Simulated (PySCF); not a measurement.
HN2, SMILES N#[NH+], charge +1. Atoms are numbered in the order given.

```xyz
3

N      0.0000     0.0000     0.6484
N      0.0000     0.0000    -0.4376
H      0.0000     0.0000    -1.4754
```
Charge +1, spin multiplicity 1.

Geometry: B3LYP-D3(BJ)/def2-TZVPD. The isomer is the one that the SMILES or the coordinates give; other isomers of the formula were not compared.

Calculation: PBE0/def2-TZVPD run with PySCF.

Mulliken values depend strongly on the basis, most of all with diffuse functions as here. ESP charges are fitted to the potential on shells at 1.4 to 2.0 van der Waals radii. Atomic charges (e):

```tsv
atom	meta-Löwdin	IAO	Mulliken	ESP fit
N1	0.35	(withheld)	0.15	0.28
N2	0.23	(withheld)	0.44	0.24
H3	0.42	(withheld)	0.41	0.49
```

### Question
Fill in the missing entries. (An estimate is asked for; the answer gives what the named calculation found.)

### Answer

- N1, IAO: 0.37
- N2, IAO: 0.18
- H3, IAO: 0.46
